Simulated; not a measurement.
**Nudged elastic band run: CH$_{5}$OSi**

Input:

```yaml
crystal:
  periodic: [false, false, false]
  atoms:
    - { symbol: C, position_ang: [-0.867515, 0.522962, -0.80046] }
    - { symbol: Si, position_ang: [0.660954, -0.007844, 0.112389] }
    - { symbol: O, position_ang: [0.307214, -0.734825, 1.594148] }
    - { symbol: H, position_ang: [-0.99627, 0.398388, -1.890037] }
    - { symbol: H, position_ang: [-1.712569, 1.022223, -0.293346] }
    - { symbol: H, position_ang: [1.508694, 1.175272, 0.490829] }
    - { symbol: H, position_ang: [1.456659, -0.91398, -0.796876] }
    - { symbol: H, position_ang: [-0.265068, -1.519196, 1.527453] }
magnetization:
  spin_polarized: true
  initial_magnetization: 1
basis:
  gaussian: { orbitals: def2-SVP }
hamiltonian:
  xc: pbe
neb:
  order_check: false
  images: 5
  f_tol: 0.03
  max_iterations: 60
  initial_path: linear
  final_atoms:
    - { symbol: C, position_ang: [-0.8898059, 0.59441625, -0.89432953] }
    - { symbol: Si, position_ang: [0.51678054, -0.12078671, 0.06478061] }
    - { symbol: O, position_ang: [-0.14826515, -0.93105833, 1.3838696] }
    - { symbol: H, position_ang: [-0.79391078, 0.90501437, -1.94874834] }
    - { symbol: H, position_ang: [-1.878676, 0.77072868, -0.4374255] }
    - { symbol: H, position_ang: [1.46534826, 0.96341675, 0.53951849] }
    - { symbol: H, position_ang: [1.32824424, -1.03431133, -0.82600322] }
    - { symbol: H, position_ang: [0.49238378, -1.20441969, 2.0624379] }
```

Run as:

```bash
$ dft run input.yaml --threads 1 --pin off --max-ram 2048MiB --backend cpu --events-out ev --progress --plain --runs-dir out
```

Output, in part (warnings, iteration lines, the closing report on the highest movable image, with atoms numbered from 0):

```
NEB end point (image 0): max|allowed force component| = 9.110e-3 eV/Å (the criterion of neb.relax_end_points is 1.000e-2)
NEB end point (image 6): max|allowed force component| = 8.818e-3 eV/Å (the criterion of neb.relax_end_points is 1.000e-2)
NEB iter   1: max|band force component| = 6.542e1 eV/Å  barrier→ = 8.7288 eV  barrier← = 8.7117 eV  Δτ_max = 0.1997 Å  (189 SCF iters)
NEB iter   2: max|band force component| = 8.035e0 eV/Å  barrier→ = 0.6202 eV  barrier← = 0.6032 eV  Δτ_max = 0.1095 Å  (156 SCF iters)
NEB iter   3: max|band force component| = 5.191e0 eV/Å  barrier→ = 0.3819 eV  barrier← = 0.3649 eV  Δτ_max = 0.1018 Å  (146 SCF iters)
NEB iter   4: max|band force component| = 1.411e0 eV/Å  barrier→ = 0.1588 eV  barrier← = 0.1418 eV  Δτ_max = 0.0977 Å  (144 SCF iters)
NEB iter   5: max|band force component| = 1.163e0 eV/Å  barrier→ = 0.1082 eV  barrier← = 0.0912 eV  Δτ_max = 0.1083 Å  (145 SCF iters)
NEB iter   6: max|band force component| = 7.609e-1 eV/Å  barrier→ = 0.0655 eV  barrier← = 0.0484 eV  Δτ_max = 0.1113 Å  (145 SCF iters)
NEB iter   7: max|band force component| = 8.005e-1 eV/Å  barrier→ = 0.0486 eV  barrier← = 0.0316 eV  Δτ_max = 0.0558 Å  (145 SCF iters)
NEB iter   8: max|band force component| = 5.204e-1 eV/Å  barrier→ = 0.0414 eV  barrier← = 0.0243 eV  Δτ_max = 0.0557 Å  (146 SCF iters)
NEB iter   9: max|band force component| = 2.172e-1 eV/Å  barrier→ = 0.0379 eV  barrier← = 0.0208 eV  CI = image 3  Δτ_max = 0.1114 Å  (145 SCF iters)
NEB iter  10: max|band force component| = 1.197e-1 eV/Å  barrier→ = 0.0400 eV  barrier← = 0.0230 eV  CI = image 3  Δτ_max = 0.1113 Å  (144 SCF iters)
NEB iter  11: max|band force component| = 1.328e-1 eV/Å  barrier→ = 0.0382 eV  barrier← = 0.0212 eV  CI = image 3  Δτ_max = 0.0559 Å  (143 SCF iters)
NEB iter  12: max|band force component| = 1.048e-1 eV/Å  barrier→ = 0.0368 eV  barrier← = 0.0198 eV  CI = image 3  Δτ_max = 0.0557 Å  (146 SCF iters)
NEB iter  13: max|band force component| = 7.652e-2 eV/Å  barrier→ = 0.0361 eV  barrier← = 0.0191 eV  CI = image 3  Δτ_max = 0.0557 Å  (137 SCF iters)
NEB iter  14: max|band force component| = 6.067e-2 eV/Å  barrier→ = 0.0355 eV  barrier← = 0.0184 eV  CI = image 3  Δτ_max = 0.0557 Å  (146 SCF iters)
NEB iter  15: max|band force component| = 6.003e-2 eV/Å  barrier→ = 0.0348 eV  barrier← = 0.0177 eV  CI = image 3  Δτ_max = 0.0557 Å  (146 SCF iters)
NEB iter  16: max|band force component| = 5.050e-2 eV/Å  barrier→ = 0.0343 eV  barrier← = 0.0173 eV  CI = image 3  Δτ_max = 0.0557 Å  (139 SCF iters)
NEB iter  17: max|band force component| = 3.912e-2 eV/Å  barrier→ = 0.0341 eV  barrier← = 0.0170 eV  CI = image 3  Δτ_max = 0.0557 Å  (139 SCF iters)
NEB iter  18: max|band force component| = 2.757e-2 eV/Å  barrier→ = 0.0340 eV  barrier← = 0.0169 eV  CI = image 3  Δτ_max = 0.0000 Å  (271 SCF iters)
Total energy: -11029.47779207 eV, -405.3258328101 hartree
Atom 0 at    -0.858761     0.607647    -0.867842 Å, force     0.004331     0.001236     0.004077 eV/Å
Atom 1 at     0.569097    -0.066329     0.098548 Å, force    -0.001265    -0.001192    -0.009071 eV/Å
Atom 2 at     0.101742    -0.505768     1.657209 Å, force    -0.003140    -0.000275     0.009028 eV/Å
Atom 3 at    -0.721828     1.200533    -1.789589 Å, force     0.000476     0.001746    -0.000909 eV/Å
Atom 4 at    -1.909269     0.450085    -0.567628 Å, force    -0.001761    -0.002592    -0.000534 eV/Å
Atom 5 at     1.640240     0.989296     0.189350 Å, force    -0.000626    -0.000512    -0.000027 eV/Å
Atom 6 at     1.168044    -1.270334    -0.602654 Å, force     0.000146    -0.000618     0.000556 eV/Å
Atom 7 at     0.102834    -1.462131     1.826706 Å, force     0.001840     0.002208    -0.003119 eV/Å
Dipole moment:    -0.077650    -0.235083    -0.109785 e Å
```

It converged. Another band between the same ends (5 images) ends at a top of the same energy, where a vibrational analysis finds 1 clearly imaginary mode.

Final band (atoms are numbered from 1 in the order of the input):

| image | path coordinate (Å) | energy (eV) | dihedral H7–Si2–O3–H8 (°) |
| --- | --- | --- | --- |
| 0 | 0.00 | 0.000 | -64 |
| 1 | 0.48 | 0.008 | -58 |
| 2 | 0.97 | 0.024 | -43 |
| 3 | 1.45 | 0.034 | -12 |
| 4 | 1.85 | 0.023 | 28 |
| 5 | 2.26 | 0.018 | 57 |
| 6 | 2.66 | 0.017 | 71 |

The run took 6.3 min on 1 thread of Arm Neoverse N1, on a shared host, peak memory 0.13 GiB.
